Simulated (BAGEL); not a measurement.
# HF/STO-3G (density fitting with cc-pvqz-jkfit) run of Si2H6O (disiloxane)

Aim: the energy change on altering one bond length of Si2H6O (disiloxane) at HF/STO-3G (density fitting with cc-pvqz-jkfit), from 2 runs. 

The results are computed with BAGEL 1.2.2.

4 further runs of the same task are left out: 1 that didn't finish, 3 set aside as unsound or not needed.

## (1) The molecule

Si2H6O has 9 atoms, charge 0, and is taken as a singlet. SMILES: `[SiH3]O[SiH3]`. The shape is that of a PBE0-D4/def2-TZVP optimisation.

Bond lengths: Si1–O2 1.634 Å, O2–Si3 1.634 Å, Si1–H4 1.487 Å, Si1–H5 1.483 Å, Si1–H6 1.487 Å, Si3–H7 1.483 Å, Si3–H8 1.486 Å, Si3–H9 1.487 Å. Some angles: Si1–O2–Si3 147.2°, O2–Si1–H4 110.2°, O2–Si1–H5 108.3°, O2–Si1–H6 110.2°, O2–Si3–H7 108.3°, O2–Si3–H8 110.2°, O2–Si3–H9 110.2°, H4–Si1–H5 109.6°, H4–Si1–H6 109.0°, H5–Si1–H6 109.6°.

## (2) The energy at HF/STO-3G (density fitting with cc-pvqz-jkfit)

Contents of input.json:

```json
{ "bagel": [

{
  "title": "molecule",
  "basis": "sto-3g",
  "df_basis": "cc-pvqz-jkfit",
  "angstrom": true,
  "geometry": [
    { "atom": "Si", "xyz": [   -0.710290,    1.052660,   -0.919520 ] },
    { "atom": "O", "xyz": [    0.425550,    0.090990,   -0.245380 ] },
    { "atom": "Si", "xyz": [    0.775570,   -1.038810,    0.881750 ] },
    { "atom": "H", "xyz": [   -1.787270,    0.226580,   -1.525660 ] },
    { "atom": "H", "xyz": [   -0.060640,    1.872420,   -1.970220 ] },
    { "atom": "H", "xyz": [   -1.306170,    1.942760,    0.111330 ] },
    { "atom": "H", "xyz": [    2.224270,   -1.343130,    0.800010 ] },
    { "atom": "H", "xyz": [   -0.009310,   -2.275600,    0.628780 ] },
    { "atom": "H", "xyz": [    0.448290,   -0.527870,    2.238910 ] }
  ]
},
{
  "title": "hf"
},
{
  "title": "print",
  "file": "orbitals.molden",
  "orbitals": true
}

]}
```

Command:

```sh
BAGEL_NUM_THREADS=1 BAGEL input.json > input.out
```

The program printed:

```text
* using 1 threads per process

  ===============================================================
  ===============================================================

  *** Geometry ***

  { "atom" : "Si", "xyz" : [     -1.342254,      1.989239,     -1.737641 ] },
  { "atom" : "O", "xyz" : [      0.804173,      0.171946,     -0.463701 ] },
  { "atom" : "Si", "xyz" : [      1.465615,     -1.963066,      1.666266 ] },
  { "atom" : "H", "xyz" : [     -3.377451,      0.428174,     -2.883080 ] },
  { "atom" : "H", "xyz" : [     -0.114593,      3.538361,     -3.723176 ] },
  { "atom" : "H", "xyz" : [     -2.468304,      3.671284,      0.210383 ] },
  { "atom" : "H", "xyz" : [      4.203261,     -2.538148,      1.511800 ] },
  { "atom" : "H", "xyz" : [     -0.017593,     -4.300261,      1.188222 ] },
  { "atom" : "H", "xyz" : [      0.847145,     -0.997530,      4.230927 ] },

  Number of auxiliary basis functions:      708

  Since a DF basis is specified, we compute 2- and 3-index integrals:
    o Being stored without compression. Storage requirement is 0.005 GB

  Number of basis functions:       29
  Number of electrons      :       42

    * METHOD: MOLECULE                             0.45

  *** RHF ***

  === Nuclear Repulsion ===
   159.4190289147

      * DIIS with orbital gradients will be used.

  === RHF iteration (sto-3g) ===
      0       -648.50994196          0.01303919           0.04
      1       -648.55828432          0.00399958           0.04
      2       -648.56318657          0.00080101           0.04
      3       -648.56345335          0.00011017           0.04
      4       -648.56346106          0.00002482           0.04
      5       -648.56346142          0.00000192           0.04
      6       -648.56346142          0.00000026           0.04
      7       -648.56346142          0.00000008           0.04
      8       -648.56346142          0.00000001           0.04
      9       -648.56346142          0.00000000           0.04
    * SCF iteration converged.

    * Permanent dipole moment:
           (    0.170001,     0.036104,    -0.098291) a.u.

    * METHOD: HF                                   0.49

    * METHOD: PRINT                                0.00

  ===============================================================
```

Run time: 1.1 s. Hardware: 1 thread of Arm Neoverse V2, shared host.

## (3) The distorted shape

Contents of input.json:

```json
{ "bagel" : [

{
  "title" : "molecule",
  "basis" : "sto-3g",
  "df_basis" : "cc-pvqz-jkfit",
  "angstrom" : true,
  "geometry" : [
    { "atom" : "Si", "xyz" : [      -0.880661,       1.196907,      -1.020638 ] },
    { "atom" : "O", "xyz" : [       0.425550,       0.090990,      -0.245380 ] },
    { "atom" : "Si", "xyz" : [       0.775570,      -1.038810,       0.881750 ] },
    { "atom" : "H", "xyz" : [      -1.957641,       0.370827,      -1.626778 ] },
    { "atom" : "H", "xyz" : [      -0.231011,       2.016667,      -2.071338 ] },
    { "atom" : "H", "xyz" : [      -1.476541,       2.087007,       0.010212 ] },
    { "atom" : "H", "xyz" : [       2.224270,      -1.343130,       0.800010 ] },
    { "atom" : "H", "xyz" : [      -0.009310,      -2.275600,       0.628780 ] },
    { "atom" : "H", "xyz" : [       0.448290,      -0.527870,       2.238910 ] }
  ]
},

{
  "title" : "hf"
},

{
  "title" : "print",
  "file" : "orbitals.molden",
  "orbitals" : true
}

]}
```

Command:

```sh
BAGEL_NUM_THREADS=1 BAGEL input.json > input.out
```

The program printed:

```text
* using 1 threads per process

  ===============================================================
  ===============================================================

  *** Geometry ***

  { "atom" : "Si", "xyz" : [     -1.664208,      2.261826,     -1.928726 ] },
  { "atom" : "O", "xyz" : [      0.804173,      0.171946,     -0.463701 ] },
  { "atom" : "Si", "xyz" : [      1.465615,     -1.963066,      1.666266 ] },
  { "atom" : "H", "xyz" : [     -3.699405,      0.700761,     -3.074165 ] },
  { "atom" : "H", "xyz" : [     -0.436548,      3.810948,     -3.914262 ] },
  { "atom" : "H", "xyz" : [     -2.790258,      3.943872,      0.019298 ] },
  { "atom" : "H", "xyz" : [      4.203261,     -2.538148,      1.511800 ] },
  { "atom" : "H", "xyz" : [     -0.017593,     -4.300261,      1.188222 ] },
  { "atom" : "H", "xyz" : [      0.847145,     -0.997530,      4.230927 ] },

  Number of auxiliary basis functions:      708

  Since a DF basis is specified, we compute 2- and 3-index integrals:
    o Being stored without compression. Storage requirement is 0.005 GB

  Number of basis functions:       29
  Number of electrons      :       42

    * METHOD: MOLECULE                             0.43

  *** RHF ***

  === Nuclear Repulsion ===
   151.3241390514

      * DIIS with orbital gradients will be used.

  === RHF iteration (sto-3g) ===
      0       -648.44245518          0.01653508           0.04
      1       -648.51558162          0.00608991           0.04
      2       -648.52634196          0.00106741           0.04
      3       -648.52686189          0.00015284           0.04
      4       -648.52687731          0.00003677           0.04
      5       -648.52687821          0.00000593           0.04
      6       -648.52687824          0.00000246           0.04
      7       -648.52687825          0.00000029           0.04
      8       -648.52687825          0.00000007           0.04
      9       -648.52687825          0.00000002           0.04
     10       -648.52687825          0.00000000           0.04
    * SCF iteration converged.

    * Permanent dipole moment:
           (    0.359289,    -0.166384,     0.060350) a.u.

    * METHOD: HF                                   0.50

    * METHOD: PRINT                                0.00

  ===============================================================
```

Wall time 1.1 s (1 thread of Arm Neoverse V2, shared host).

## (4) What came out

Level: HF/STO-3G (density fitting with cc-pvqz-jkfit).

| quantity | value |
| --- | --- |
| first shape: total energy | -648.56346 Eh |
| first shape: dipole moment | 0.51 D |
| first shape: HOMO energy | -8.33 eV |
| first shape: LUMO energy | 11.79 eV |
| first shape: HOMO–LUMO gap | 20.12 eV |
| distorted shape: total energy | -648.52688 Eh |
| distorted shape: dipole moment | 1.02 D |
| distorted shape: HOMO energy | -7.81 eV |
| distorted shape: LUMO energy | 9.49 eV |
| distorted shape: HOMO–LUMO gap | 17.30 eV |
| energy change with the Si1–O2 bond stretched from 1.634 to 1.879 Å | 0.995 eV |

In words: With the Si1–O2 bond stretched from 1.634 to 1.879 Å the energy rises by 1.00 eV (23.0 kcal/mol). The first shape isn't relaxed at this level, so the change isn't measured from a minimum. The minimal basis adds a large error of its own.
